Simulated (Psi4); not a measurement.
**C3HN (SMILES C#CC#N) at 3 levels**

Aim: a comparison of 3 runs (HF/STO-3G, B2PLYP/STO-3G, SVWN-RPA/cc-pwCVDZ) of C3HN. 

Program for the calculation: Psi4 1.11.

## Step 1: The structure to begin with

C3HN has 5 atoms, charge 0, and is taken as a singlet. SMILES: `C#CC#N`. Geometry: relaxed at PBE0-D4/def2-TZVP.

Bond lengths: C1–C2 1.201 Å, C2–C3 1.369 Å, C3–N4 1.154 Å, C1–H5 1.066 Å. Angles: C1–C2–C3 180.0°, C2–C3–N4 180.0°, C2–C1–H5 179.9°.

## Step 2: A single-point energy at HF/STO-3G (run 1)

c3hn.xyz reads:

```xyz
5
C3HN
C     -0.137800     1.253000     0.148800
C     -0.000300     0.068900     0.002100
C      0.157500    -1.280600    -0.165000
N      0.291100    -2.418400    -0.305600
H     -0.260600     2.303500     0.278300
```

run_ase.py reads:

```python
import numpy as np
from ase.calculators.psi4 import Psi4
from ase.io import read

atoms = read('c3hn.xyz')
calc = Psi4(atoms=atoms, method='scf', basis='STO-3G', memory='1600MB', num_threads=1, charge=0, multiplicity=1, label='calc')
calc.psi4.set_options({'puream': True, 'e_convergence': 1e-09, 'd_convergence': 1e-08, 'scf_type': 'pk'})
atoms.calc = calc

print(f'energy: {atoms.get_potential_energy():.6f} eV')
```

Command:

```bash
$ python run_ase.py
```

calc.dat:

```text
=> Loading Basis Set <=

    Name: STO-3G
    Role: ORBITAL
    Keyword: BASIS

         ---------------------------------------------------------
                                   SCF
                              RHF Reference
                        1 Threads,   1525 MiB Core
         ---------------------------------------------------------

  ==> Geometry <==

    Molecular point group: c1
    Full point group: C1

    Geometry (in Angstrom), charge = 0, multiplicity = 1:

[... 85 lines left out ...]
                        Total Energy        Delta E     RMS |[F,P]|
[... 2 lines left out ...]
   @RHF iter   1:  -166.30193541063187   -2.17122e+00   1.95044e-02 DIIS/ADIIS
[... 1 line left out ...]
   @RHF iter   3:  -166.40708630468887   -8.08628e-02   1.20110e-03 DIIS/ADIIS
[... 1 line left out ...]
   @RHF iter   5:  -166.40762400790206   -1.47804e-04   7.12773e-05 DIIS
[... 1 line left out ...]
   @RHF iter   7:  -166.40762644544540   -1.62504e-07   4.12813e-06 DIIS
[... 1 line left out ...]
   @RHF iter   9:  -166.40762645193576   -1.17581e-10   5.35232e-08 DIIS
[... 1 line left out ...]
  Energy and wave function converged.
[... 20 lines left out ...]
    Final Occupation by Irrep:
              A
    DOCC [    13 ]
    NA   [    13 ]
    NB   [    13 ]

  @RHF Final Energy:  -166.40762645193664

   => Energetics <=

    Nuclear Repulsion Energy =             77.2500150809741370
    One-Electron Energy =                -378.1798877598588433
    Two-Electron Energy =                 134.5222462269480559
    Total Energy =                       -166.4076264519366362

Computation Completed

Properties will be evaluated at   0.000000,   0.000000,   0.000000 [a0]

Properties computed using the SCF density matrix

 Multipole Moments:

 ------------------------------------------------------------------------------------
     Multipole            Electronic (a.u.)      Nuclear  (a.u.)        Total (a.u.)
 ------------------------------------------------------------------------------------

 L = 1.  Multiply by 2.5417464519 to convert [e a0] to [Debye]
 Dipole X            :          0.1771508           -0.3192847           -0.1421339
 Dipole Y            :         -1.5210904            2.7353105            1.2142201
 Dipole Z            :         -0.1880641            0.3381480            0.1500839
 Magnitude           :                                                    1.2316889

 ------------------------------------------------------------------------------------

	total time  =          1 seconds =       0.02 minutes
```

On the terminal:

```text
energy: -4528.182161 eV
```

Wall time 1.7 s (1 thread of Intel Xeon Platinum 8488C (Sapphire Rapids), shared host); peak memory 0.19 GiB.

## Step 3: A single-point energy at B2PLYP/STO-3G (density fitting for correlation) (run 2)

input.inp reads:

```
memory 1600 mb

molecule {
  0 1
  C     -0.137800     1.253000     0.148800
  C     -0.000300     0.068900     0.002100
  C      0.157500    -1.280600    -0.165000
  N      0.291100    -2.418400    -0.305600
  H     -0.260600     2.303500     0.278300
  units angstrom
  symmetry c1
  no_reorient
  no_com
}

set basis STO-3G
set puream true
set e_convergence 1e-09
set d_convergence 1e-08
set scf_type pk
set dft_radial_points 99
set dft_spherical_points 590
set num_frozen_docc 4

energy("b2plyp")
print_variables()
```

Command:

```bash
$ psi4 -i input.inp -o input.out -n 1
```

input.out:

```text
Psi4 1.11 release

   => Loading Basis Set <=

    Name: STO-3G
    Role: ORBITAL
    Keyword: BASIS

         ---------------------------------------------------------
                                   SCF
                              RKS Reference
                        1 Threads,   1525 MiB Core
         ---------------------------------------------------------

  ==> Geometry <==

    Molecular point group: c1
    Full point group: C1

    Geometry (in Angstrom), charge = 0, multiplicity = 1:

[... 142 lines left out ...]
                        Total Energy        Delta E     RMS |[F,P]|
[... 5 lines left out ...]
   @RKS iter   4:  -167.06650537362108   -6.50714e-04   9.47599e-04 ADIIS/DIIS
[... 4 lines left out ...]
   @RKS iter   9:  -167.06673091686508   -1.33298e-11   4.23031e-08 DIIS
[... 35 lines left out ...]
    Nuclear Repulsion Energy =             77.2500150809741513
[... 4 lines left out ...]
    VV10 Nonlocal Energy =                  0.0000000000000000
[... 57 lines left out ...]
	 Reference Energy          =    -167.0667309168655947 [Eh]
[... 4 lines left out ...]
	 Total Energy              =    -167.4481885323525319 [Eh]
[... 13 lines left out ...]
    DFT Reference Energy                  =  -167.0667309168655947
[... 26 lines left out ...]
  "SCF TOTAL ENERGY"                       =>    -167.066730916866
[... 5 lines left out ...]
  Array Variable Map:
  ----------------------------------------------------------------------------
  "CURRENT DIPOLE"                         =>      -0.140116945839 ... 0.147952585745 1 by 3
  "SCF DIPOLE"                             =>      -0.140116945839 ... 0.147952585745 1 by 3
  "SCF TOTAL ENERGIES"                     =>    -165.371211954854 ... -167.066730916866 1 by 11

    Psi4 run time: 0:00:02.92
```

Wall time 3.9 s (1 thread of Intel Xeon Platinum 8488C (Sapphire Rapids), shared host); peak memory 0.36 GiB.

## Step 4: Energy and forces at SVWN-RPA/cc-pwCVDZ (density fitting) (run 3)

c3hn.sdf reads:

```

     RDKit          3D

  5  4  0  0  0  0  0  0  0  0999 V2000
   -0.1378    1.2530    0.1488 C   0  0  0  0  0  0  0  0  0  0  0  0
   -0.0003    0.0689    0.0021 C   0  0  0  0  0  0  0  0  0  0  0  0
    0.1575   -1.2806   -0.1650 C   0  0  0  0  0  0  0  0  0  0  0  0
    0.2911   -2.4184   -0.3056 N   0  0  0  0  0  0  0  0  0  0  0  0
   -0.2606    2.3035    0.2783 H   0  0  0  0  0  0  0  0  0  0  0  0
  2  1  3  0
  3  2  1  0
  4  3  3  0
  5  1  1  0
M  END
$$$$
```

c3hn_ase.py reads:

```python
import numpy as np
from ase.calculators.psi4 import Psi4
from ase.io import read

atoms = read('c3hn.sdf')
calc = Psi4(atoms=atoms, method='svwn', basis='cc-pwCVDZ', memory='1600MB', num_threads=1, charge=0, multiplicity=1, label='calc')
calc.psi4.set_options({'scf_type': 'df'})
atoms.calc = calc

forces = atoms.get_forces()
print(f'energy: {atoms.get_potential_energy():.6f} eV')
print('forces / eV A^-1')
print(np.round(forces, 5))
```

Command:

```bash
$ python c3hn_ase.py
```

calc.dat:

```text
gradient() will perform analytic gradient computation.

   => Loading Basis Set <=

    Name: CC-PWCVDZ
    Role: ORBITAL
    Keyword: BASIS

         ---------------------------------------------------------
                                   SCF
                              RKS Reference
                        1 Threads,   1525 MiB Core
         ---------------------------------------------------------

  ==> Geometry <==

    Molecular point group: c1
    Full point group: C1

    Geometry (in Angstrom), charge = 0, multiplicity = 1:

[... 144 lines left out ...]
   @DF-RKS iter SAD:  -168.02851346033111   -1.68029e+02   0.00000e+00
[... 3 lines left out ...]
   @DF-RKS iter   4:  -168.59524465687090   -1.44519e-01   1.01822e-03 ADIIS/DIIS
[... 3 lines left out ...]
   @DF-RKS iter   8:  -168.59853464789268   -1.60512e-05   2.05661e-06 DIIS
[... 3 lines left out ...]
  Energy and wave function converged.
[... 37 lines left out ...]
    One-Electron Energy =                -380.0917226923694443
[... 3 lines left out ...]
    VV10 Nonlocal Energy =                  0.0000000000000000
[... 17 lines left out ...]
 Dipole Z            :         -0.1647350            0.3381480            0.1734130
[... 73 lines left out ...]
    Exchange Hybrid     =          FALSE
    MP2 Hybrid          =          FALSE

   => Exchange Functionals <=

    1.0000         XC_LDA_X

   => Correlation Functionals <=

    1.0000   XC_LDA_C_VWN_RPA

   => LibXC Density Thresholds  <==

    XC_LDA_C_VWN_RPA:  1.00E-15
    XC_LDA_X:  1.00E-15

   => Molecular Quadrature <=

    Radial Scheme          =       TREUTLER
    Pruning Scheme         =           NONE
    Nuclear Scheme         =       TREUTLER

    Blocking Scheme        =         OCTREE
    BS radius alpha        =              1
    Pruning alpha          =              1
    Radial Points          =             75
    Spherical Points       =            302
    Total Points           =         107172
    Total Blocks           =            864
    Max Points             =            254
    Max Functions          =             73
    Weights Tolerance      =       1.00E-15

  -Total Gradient:
     Atom            X                  Y                   Z
    ------   -----------------  -----------------  -----------------
       1        0.002423130464    -0.020510744820    -0.002519087505
       2       -0.004402342220     0.037555292197     0.004652049700
       3        0.004879038066    -0.041721787040    -0.005180084365
       4       -0.004368653029     0.037375010187     0.004629757864
       5        0.001467700488    -0.012689160758    -0.001581601889

	total time  =          1 seconds =       0.02 minutes
```

On the terminal:

```text
energy: -4587.799810 eV
forces / eV A^-1
[[-0.1246   1.0547   0.12954]
 [ 0.22638 -1.93117 -0.23922]
 [-0.25089  2.14542  0.26637]
 [ 0.22465 -1.9219  -0.23807]
 [-0.07547  0.6525   0.08133]]
```

Run time: 3.6 s. Hardware: 1 thread of Intel Xeon Platinum 8488C (Sapphire Rapids), shared host; peak memory 0.29 GiB.

## Step 5: All runs side by side

```csv
run,level,frozen core orbitals,fitting correlation,task,energy (Eh),dipole moment (D),HOMO energy (eV),LUMO energy (eV),wall time
1,HF/STO-3G,0,–,energy,-166.407626,3.13,-9.81,6.51,1.7 s
2,B2PLYP/STO-3G (density fitting for correlation),4,density fitting,energy,-167.169724,–,-8.19,3.30,3.9 s
3,SVWN-RPA/cc-pwCVDZ (density fitting),0,–,gradient,-168.598535,3.62,-8.35,-3.07,3.6 s
```

## Step 6: What came out

| quantity | value |
| --- | --- |
| run 3: total energy | -168.59853 Eh |
| run 3: dipole moment | 3.62 D |
| run 3: HOMO energy | -8.35 eV |
| run 3: LUMO energy | -3.07 eV |
| run 3: HOMO–LUMO gap | 5.29 eV |
| run 3: largest force on an atom | 2.176 eV/Å |

**Reading.** The HOMO–LUMO gap runs from 5.29 eV (SVWN-RPA/cc-pwCVDZ) to 16.32 eV (HF/STO-3G). Basis or surroundings differ between these two runs. Totals of different functionals can't be ranked against each other. All runs together took 9.2 s, the longest 3.9 s.
